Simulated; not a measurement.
A made-up structure of C3H6N (charge +1), closed shell:

| atom | x (Å) | y (Å) | z (Å) |
| --- | --- | --- | --- |
| C1 | -1.5152 | 0.6953 | -1.1075 |
| C2 | -0.1164 | 0.4091 | -0.7037 |
| N3 | 0.1873 | -0.3709 | 0.6326 |
| C4 | 1.4786 | -0.7143 | 1.1431 |
| H5 | -1.7369 | 1.2956 | -2.1367 |
| H6 | -2.4734 | 0.3506 | -0.4439 |
| H7 | 0.8669 | 0.7340 | -1.3347 |
| H8 | -0.7282 | -0.6839 | 1.2382 |
| H9 | 1.5646 | -1.3201 | 2.1909 |
| H10 | 2.4726 | -0.3954 | 0.5218 |

It is relaxed with PBE-D4/def2-SVP and then PBE0-D4/def2-TZVP. Atoms count as bonded within 1.22 times the sum of their covalent radii (H–H: 0.88 Å). The end point is not checked to be a true minimum.

(1) Does its bonding change? (Judge from chemistry; the calculation decides.)

## Answers

(1) By the calculation: No: no bond forms or breaks.

Where it ends: The first stage lowers the energy by 2.37 eV in 6 steps. It ends as C₃H₆N ([CH2][CH][NH][CH2]), total charge +1:
```tsv
atom	x (Å)	y (Å)	z (Å)
C1	-1.3530	0.6207	-0.9890
C2	-0.1041	0.3652	-0.6284
N3	0.1673	-0.3312	0.5648
C4	1.3203	-0.6377	1.0206
H5	-1.5508	1.1570	-1.9078
H6	-2.2088	0.3134	-0.3965
H7	0.7740	0.6553	-1.1918
H8	-0.6500	-0.6108	1.1056
H9	1.3971	-1.1787	1.9563
H10	2.2081	-0.3531	0.4661
```

Labels in which every atom is bracketed show which atoms are joined, not bond orders.

For scale, one of the runs: PBE0-D4/def2-TZVP relaxation, 160 basis functions, launched by `dft run in.yaml --threads 2 --pin off --events-out ev --progress --plain --max-ram 4352MiB`. Hardware: 2 CPU threads of an Arm Neoverse V2, shared host. Wall time about 15 s.
